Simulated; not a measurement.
The input, for the program:

```yaml
crystal:
  periodic: [false, false, false]
  atoms:
    - {symbol: Br, position_ang: [0.000000, 0.000000, 0.000000]}
    - {symbol: Mg, position_ang: [0.000000, 0.000000, 2.474900]}
basis:
  gaussian: {orbitals: STO-3G}
total_charge: -1
magnetization: {spin_polarized: false, initial_magnetization: 4}
correlation: {method: ccsd, electrons: valence}
output: {forces: true}
```

```sh
$ dft run in.yaml --threads 1 --pin off --events-out ev --progress --plain --max-ram 2393MiB
```

Log:

```
259 factors; integrals over basis functions are off by at most 7.6e-5 eV
mean field evaluation 1: about -74576.9416 eV, gradient 2.0e1 eV
mean field evaluation 2: about -74578.6618 eV, gradient 2.0e1 eV
mean field evaluation 4: about -74582.8705 eV, gradient 2.7e-1 eV
mean field evaluation 8: about -74582.8711 eV, gradient 3.5e-3 eV
mean field evaluation 16: about -74582.8802 eV, gradient 1.1e-1 eV
mean field evaluation 32: about -74582.8711 eV, gradient 2.1e-3 eV
mean field evaluation 64: about -74582.8711 eV, gradient 7.2e-4 eV
mean field evaluation 96: about -74580.4691 eV, gradient 4.2e-1 eV
mean field evaluation 128: about -74582.9678 eV, gradient 2.4e-2 eV
mean field evaluation 160: about -74580.0338 eV, gradient 2.5e-1 eV
mean field evaluation 192: about -74582.9497 eV, gradient 1.5e0 eV
mean field evaluation 224: about -74580.4438 eV, gradient 3.3e-4 eV
mean field evaluation 256: about -74579.9733 eV, gradient 5.3e-4 eV
mean field -74582.96778433 eV, -2740.8735119229 hartree, gradient 9.2e-7 eV, S^2 6.000000; 10 other end points of the search recorded, 0 dependent functions left out
mean field evaluation 288: about -74582.9716 eV, gradient 2.0e-1 eV
determinant -74582.96778433 eV, -2740.8735119229 hartree, with singles and doubles -74583.30956575 eV, -2740.8860721584 hartree
determinant -74582.87111919 eV, -2740.8699595445 hartree, with singles and doubles -74583.21023272 eV, -2740.8824217370 hartree
determinant -74580.44375337 eV, -2740.7807554960 hartree, with singles and doubles -74580.76249829 eV, -2740.7924691558 hartree
determinant -74580.03423575 eV, -2740.7657060010 hartree, with singles and doubles -74580.36361629 eV, -2740.7778105126 hartree
determinant -74579.97328134 eV, -2740.7634659675 hartree, with singles and doubles -74580.30729015 eV, -2740.7757405651 hartree
determinant -74582.96778433 eV, -2740.8735119229 hartree, with singles and doubles -74583.30957731 eV, -2740.8860725834 hartree
determinant -74582.87111919 eV, -2740.8699595445 hartree, with singles and doubles -74583.21030927 eV, -2740.8824245500 hartree
10 core orbitals not correlated: weight in the atoms' cores, before any rotation towards them, 1.000 or more for the frozen orbitals, at most 0.000 for the correlated occupied ones
reference -74582.96778433 eV, -2740.8735119229 hartree; 16, 12 occupied and 1, 5 virtual orbitals, 259 factors
second order -0.30098695 eV of doubles, -0.00376945 eV of singles
cycle   1  -0.34179493 eV  change   -1.9e-6 eV  update   4.1e-6
cycle   2  -0.34179771 eV  change   -2.8e-6 eV  update   3.4e-6
cycle   3  -0.34179899 eV  change   -1.3e-6 eV  update   2.0e-6
cycle   4  -0.34179926 eV  change   -2.7e-7 eV  update   6.6e-7
cycle   5  -0.34179934 eV  change   -8.3e-8 eV  update   1.1e-7
cycle   6  -0.34179936 eV  change   -1.6e-8 eV  update   1.1e-8
the calculation of the forces begins
Total energy: -74583.30958369 eV, -2740.8860728176 hartree
Atom 0 at     0.000000     0.000000     0.000000 Å, force    -0.000000    -0.000000    -2.801856 eV/Å
Atom 1 at     0.000000     0.000000     2.474900 Å, force     0.000000     0.000000     2.801856 eV/Å
Dipole moment:    -0.000000     0.000000    -1.942014 e Å
```

Forces (eV/Å):
```
Br   0.000  0.000 -2.802
Mg   0.000  0.000  2.802
```

Ran on 1 thread of Arm Neoverse V1, shared host: 1.8 s wall, 0.08 GiB peak host memory.
